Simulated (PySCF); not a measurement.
**PH3: NMR shifts at several levels of theory**

How much do the NMR shifts of PH3 (`P`) depend on the level of theory, and what does each level cost?

The runs use PySCF 2.14.0, with density-fitted response routines of our own; the level of theory stands in each step. All values are computed, except where a source is named. Atoms are numbered from 0 throughout.

### Step 1. The molecule as given

4 atoms, charge 0, multiplicity 1; geometry from: GFN2-xTB.

Bonds of the start (Å): P0–H1 1.39, P0–H2 1.39, P0–H3 1.39.

### Step 2. Shielding tensors: WP04/pcSseg-1

The job: settings as JSON, then the geometry in Å.

```
{"job": {"kind": "nmr", "xc": "WP04", "basis": "pcSseg-1", "pop": false}, "charge": 0, "multiplicity": 1}
P     -0.001477     0.003466     0.570380
H     -0.558658     1.008622    -0.205648
H      1.158342    -0.016325    -0.189555
H     -0.587973    -0.990990    -0.198030
```

Method: GIAO WP04/pcSseg-1 NMR shielding, non-relativistic, gas phase.

On the command line:

```bash
$ OMP_NUM_THREADS=1 python probes_run.py task.json out
```

The driver reads the jobs from task.json and runs them one after another.

The program printed:

```text
coarse grid: 3488 points
cycle   1  E = -346.8312196163  dE = -1.444e-01  |g| = 1.902e-01  |ddm| = 1.602e+00
cycle   2  E = -346.8337919601  dE = -2.572e-03  |g| = 1.615e-01  |ddm| = 5.514e-01
cycle   3  E = -346.8395605067  dE = -5.769e-03  |g| = 7.698e-03  |ddm| = 2.375e-01
cycle   4  E = -346.8395813568  dE = -2.085e-05  |g| = 2.874e-03  |ddm| = 1.270e-02
cycle   5  E = -346.8395843525  dE = -2.996e-06  |g| = 7.936e-05  |ddm| = 3.124e-03
final grid: 28048 points
cycle   6  E = -346.8456206478  dE = -4.219e-06  |g| = 3.955e-04  |ddm| = 5.854e-03
cycle   7  E = -346.8456206612  dE = -1.346e-08  |g| = 1.976e-04  |ddm| = 6.824e-04
cycle   8  E = -346.8456206698  dE = -8.552e-09  |g| = 6.336e-05  |ddm| = 3.526e-04
cycle   9  E = -346.8456206708  dE = -1.019e-09  |g| = 4.606e-06  |ddm| = 9.553e-05
cycle  10  E = -346.8456206708  dE = -7.503e-12  |g| = 1.226e-06  |ddm| = 6.841e-06
converged SCF energy = -346.8456206708

GIAO shielding tensors (ppm)
atom      isotropic    diamagn.    paramagn.     s11        s22        s33       span
  0 P      555.029     968.652    -413.623    520.160    572.440    572.486     52.326
  1 H       30.730      30.999      -0.268     26.580     27.640     37.971     11.391
  2 H       30.730      30.997      -0.267     26.580     27.640     37.971     11.391
  3 H       30.728      30.997      -0.269     26.578     27.638     37.968     11.390
```

It took 0.5 s on 1 thread, shared host.

The references, computed at this level on geometries of the same kind, shield at (ppm): 1H TMS 32.00, 31P PH3 555.0. Their shielding less the atom's gives the shift. The references are single molecules in the gas phase, so shifts against H2O, NH3, PH3, H3PO4 or CFCl3 are not on the usual liquid scales and can be off by tens of ppm. This molecule is itself the reference for 31P, where its shift is zero by definition. Atoms listed in one row are averaged.

```tsv
atoms	environment	σ (ppm)	δ (ppm)
H1, H2, H3	hydrogen on a phosphorus	30.73	1.27
P0	phosphorus bonded to 3 H	555.0	0.0
```

### Step 3. Shielding tensors: B97-2/pcSseg-1

The job: settings as JSON, then the geometry in Å.

```
{"job": {"kind": "nmr", "xc": "B97-2", "basis": "pcSseg-1", "pop": false}, "charge": 0, "multiplicity": 1}
P     -0.001477     0.003466     0.570380
H     -0.558658     1.008622    -0.205648
H      1.158342    -0.016325    -0.189555
H     -0.587973    -0.990990    -0.198030
```

With the program's defaults for keys left out, this is: GIAO B97-2/pcSseg-1 NMR shielding, non-relativistic, gas phase.

The program printed:

```text
coarse grid: 3488 points
cycle   1  E = -343.1369667662  dE = -1.380e-01  |g| = 7.824e-02  |ddm| = 1.518e+00
cycle   2  E = -343.1382930209  dE = -1.326e-03  |g| = 6.479e-02  |ddm| = 2.895e-01
cycle   3  E = -343.1396298273  dE = -1.337e-03  |g| = 7.362e-03  |ddm| = 1.074e-01
cycle   4  E = -343.1396329265  dE = -3.099e-06  |g| = 6.955e-04  |ddm| = 3.163e-03
final grid: 28048 points
cycle   5  E = -343.1442188923  dE = -7.174e-06  |g| = 1.450e-03  |ddm| = 8.799e-03
cycle   6  E = -343.1442190617  dE = -1.694e-07  |g| = 6.941e-04  |ddm| = 2.699e-03
cycle   7  E = -343.1442192196  dE = -1.579e-07  |g| = 2.742e-04  |ddm| = 1.532e-03
cycle   8  E = -343.1442192350  dE = -1.538e-08  |g| = 4.899e-06  |ddm| = 3.412e-04
cycle   9  E = -343.1442192350  dE = -4.832e-12  |g| = 7.309e-07  |ddm| = 7.175e-06
converged SCF energy = -343.1442192350

GIAO shielding tensors (ppm)
atom      isotropic    diamagn.    paramagn.     s11        s22        s33       span
  0 P      606.123     966.352    -360.229    559.888    629.219    629.261     69.373
  1 H       30.345      30.191       0.154     25.945     26.903     38.187     12.241
  2 H       30.345      30.189       0.155     25.945     26.903     38.186     12.241
  3 H       30.343      30.189       0.154     25.943     26.901     38.184     12.240
```

Wall time 0.5 s (1 thread, shared host).

Key values: δ P0 0.0, H1 1.48 ppm (means over like atoms).

### Step 4. Shielding tensors: BHandHLYP/pcSseg-1

The job: settings as JSON, then the geometry in Å.

```
{"job": {"kind": "nmr", "xc": "BHandHLYP", "basis": "pcSseg-1", "pop": false}, "charge": 0, "multiplicity": 1}
P     -0.001477     0.003466     0.570380
H     -0.558658     1.008622    -0.205648
H      1.158342    -0.016325    -0.189555
H     -0.587973    -0.990990    -0.198030
```

With the program's defaults for keys left out, this is: GIAO BHandHLYP/pcSseg-1 NMR shielding, non-relativistic, gas phase.

The program printed:

```text
coarse grid: 3488 points
cycle   1  E = -343.1093130786  dE = -1.654e-01  |g| = 9.196e-02  |ddm| = 1.497e+00
cycle   2  E = -343.1129814017  dE = -3.668e-03  |g| = 3.445e-02  |ddm| = 1.811e-01
cycle   3  E = -343.1133499869  dE = -3.686e-04  |g| = 9.849e-03  |ddm| = 5.563e-02
cycle   4  E = -343.1133789546  dE = -2.897e-05  |g| = 2.412e-03  |ddm| = 1.693e-02
cycle   5  E = -343.1133801559  dE = -1.201e-06  |g| = 1.687e-04  |ddm| = 3.443e-03
final grid: 28048 points
cycle   6  E = -343.1162000934  dE = -6.527e-07  |g| = 6.951e-04  |ddm| = 2.118e-03
cycle   7  E = -343.1162001513  dE = -5.795e-08  |g| = 3.800e-04  |ddm| = 1.467e-03
cycle   8  E = -343.1162001763  dE = -2.504e-08  |g| = 9.875e-06  |ddm| = 4.757e-04
cycle   9  E = -343.1162001764  dE = -3.371e-11  |g| = 2.330e-06  |ddm| = 2.182e-05
converged SCF energy = -343.1162001764

GIAO shielding tensors (ppm)
atom      isotropic    diamagn.    paramagn.     s11        s22        s33       span
  0 P      603.598     965.351    -361.753    561.388    624.681    624.724     63.336
  1 H       30.421      30.354       0.067     26.035     26.951     38.277     12.242
  2 H       30.421      30.353       0.068     26.035     26.951     38.277     12.242
  3 H       30.419      30.352       0.067     26.033     26.949     38.274     12.241
```

Run time: 0.5 s. Hardware: 1 thread, shared host.

In short: δ P0 0.0, H1 1.48 ppm (means over like atoms).

### Step 5. NMR shieldings: CAM-B3LYP/pcSseg-1

The job: settings as JSON, then the geometry in Å.

```
{"job": {"kind": "nmr", "xc": "CAM-B3LYP", "basis": "pcSseg-1", "pop": false}, "charge": 0, "multiplicity": 1}
P     -0.001477     0.003466     0.570380
H     -0.558658     1.008622    -0.205648
H      1.158342    -0.016325    -0.189555
H     -0.587973    -0.990990    -0.198030
```

Method: GIAO CAM-B3LYP/pcSseg-1 NMR shielding, non-relativistic, gas phase.

The program printed:

```text
coarse grid: 3488 points
cycle   1  E = -343.1198305988  dE = -1.717e-01  |g| = 9.071e-02  |ddm| = 1.505e+00
cycle   2  E = -343.1232097954  dE = -3.379e-03  |g| = 3.939e-02  |ddm| = 1.914e-01
cycle   3  E = -343.1236718731  dE = -4.621e-04  |g| = 9.740e-03  |ddm| = 5.650e-02
cycle   4  E = -343.1236947203  dE = -2.285e-05  |g| = 2.921e-03  |ddm| = 1.584e-02
cycle   5  E = -343.1236966717  dE = -1.951e-06  |g| = 1.847e-04  |ddm| = 4.604e-03
final grid: 28048 points
cycle   6  E = -343.1283306712  dE = -9.660e-07  |g| = 7.807e-04  |ddm| = 2.157e-03
cycle   7  E = -343.1283307336  dE = -6.237e-08  |g| = 4.626e-04  |ddm| = 1.529e-03
cycle   8  E = -343.1283307655  dE = -3.184e-08  |g| = 1.200e-05  |ddm| = 5.078e-04
cycle   9  E = -343.1283307655  dE = -5.741e-11  |g| = 2.653e-06  |ddm| = 3.269e-05
converged SCF energy = -343.1283307655

GIAO shielding tensors (ppm)
atom      isotropic    diamagn.    paramagn.     s11        s22        s33       span
  0 P      599.921     965.803    -365.882    553.721    622.998    623.043     69.322
  1 H       30.344      30.245       0.099     25.962     26.898     38.172     12.210
  2 H       30.344      30.243       0.101     25.962     26.897     38.172     12.210
  3 H       30.342      30.243       0.099     25.960     26.896     38.169     12.209
```

Wall time 0.5 s (1 thread, shared host).

In short: δ P0 0.0, H1 1.43 ppm (means over like atoms).

### Step 6. Nuclear shieldings: wB97X-D/pcSseg-1

The job: settings as JSON, then the geometry in Å.

```
{"job": {"kind": "nmr", "xc": "wB97X-D", "basis": "pcSseg-1", "pop": false}, "charge": 0, "multiplicity": 1}
P     -0.001477     0.003466     0.570380
H     -0.558658     1.008622    -0.205648
H      1.158342    -0.016325    -0.189555
H     -0.587973    -0.990990    -0.198030
```

Method: GIAO wB97X-D/pcSseg-1 NMR shielding, non-relativistic, gas phase.

The program printed:

```text
coarse grid: 3488 points
cycle   1  E = -343.1078666717  dE = -1.859e-01  |g| = 1.056e-01  |ddm| = 1.504e+00
cycle   2  E = -343.1126720077  dE = -4.805e-03  |g| = 4.087e-02  |ddm| = 1.998e-01
cycle   3  E = -343.1131651942  dE = -4.932e-04  |g| = 8.909e-03  |ddm| = 4.938e-02
cycle   4  E = -343.1131932550  dE = -2.806e-05  |g| = 3.392e-03  |ddm| = 1.706e-02
cycle   5  E = -343.1131964418  dE = -3.187e-06  |g| = 3.059e-04  |ddm| = 5.967e-03
final grid: 28048 points
cycle   6  E = -343.1215379052  dE = -1.790e-05  |g| = 1.226e-03  |ddm| = 1.204e-02
cycle   7  E = -343.1215385485  dE = -6.433e-07  |g| = 4.978e-04  |ddm| = 3.355e-03
cycle   8  E = -343.1215386262  dE = -7.769e-08  |g| = 1.610e-04  |ddm| = 9.295e-04
cycle   9  E = -343.1215386345  dE = -8.333e-09  |g| = 2.725e-05  |ddm| = 4.233e-04
cycle  10  E = -343.1215386351  dE = -5.712e-10  |g| = 5.070e-06  |ddm| = 1.381e-04
converged SCF energy = -343.1215386351

GIAO shielding tensors (ppm)
atom      isotropic    diamagn.    paramagn.     s11        s22        s33       span
  0 P      605.152     966.101    -360.949    557.263    629.074    629.119     71.856
  1 H       30.337      30.293       0.044     25.916     26.849     38.247     12.331
  2 H       30.336      30.290       0.046     25.915     26.847     38.246     12.331
  3 H       30.335      30.290       0.044     25.914     26.846     38.244     12.331
```

It took 0.5 s on 1 thread, shared host.

Key values: δ P0 0.0, H1 1.50 ppm (means over like atoms).

### Step 7. Shielding tensors: LC-wPBE/pcSseg-1

The job: settings as JSON, then the geometry in Å.

```
{"job": {"kind": "nmr", "xc": "LC-wPBE", "basis": "pcSseg-1", "pop": false}, "charge": 0, "multiplicity": 1}
P     -0.001477     0.003466     0.570380
H     -0.558658     1.008622    -0.205648
H      1.158342    -0.016325    -0.189555
H     -0.587973    -0.990990    -0.198030
```

With the program's defaults for keys left out, this is: GIAO LC-wPBE/pcSseg-1 NMR shielding, non-relativistic, gas phase.

The program printed:

```text
coarse grid: 3488 points
cycle   1  E = -343.0031713085  dE = -2.029e-01  |g| = 1.249e-01  |ddm| = 1.504e+00
cycle   2  E = -343.0099750148  dE = -6.804e-03  |g| = 3.596e-02  |ddm| = 1.772e-01
cycle   3  E = -343.0103915596  dE = -4.165e-04  |g| = 7.476e-03  |ddm| = 4.086e-02
cycle   4  E = -343.0104382682  dE = -4.671e-05  |g| = 2.603e-03  |ddm| = 2.174e-02
cycle   5  E = -343.0104404527  dE = -2.185e-06  |g| = 5.457e-04  |ddm| = 5.012e-03
final grid: 28048 points
cycle   6  E = -343.0222174839  dE = -9.843e-06  |g| = 3.764e-03  |ddm| = 1.295e-02
cycle   7  E = -343.0222182313  dE = -7.474e-07  |g| = 1.621e-03  |ddm| = 2.413e-03
cycle   8  E = -343.0222183724  dE = -1.411e-07  |g| = 6.307e-05  |ddm| = 1.102e-03
cycle   9  E = -343.0222183755  dE = -3.157e-09  |g| = 1.797e-05  |ddm| = 2.414e-04
cycle  10  E = -343.0222183757  dE = -1.447e-10  |g| = 2.395e-06  |ddm| = 5.472e-05
converged SCF energy = -343.0222183757

GIAO shielding tensors (ppm)
atom      isotropic    diamagn.    paramagn.     s11        s22        s33       span
  0 P      610.310     966.149    -355.839    562.117    634.385    634.428     72.311
  1 H       30.261      30.243       0.018     25.791     26.732     38.259     12.468
  2 H       30.260      30.241       0.019     25.790     26.732     38.259     12.468
  3 H       30.258      30.240       0.018     25.788     26.730     38.256     12.467
```

Run time: 0.8 s. Hardware: 1 thread, shared host.

Key values: δ P0 0.0, H1 1.52 ppm (means over like atoms).

(Part 1 of 2 ends here.)
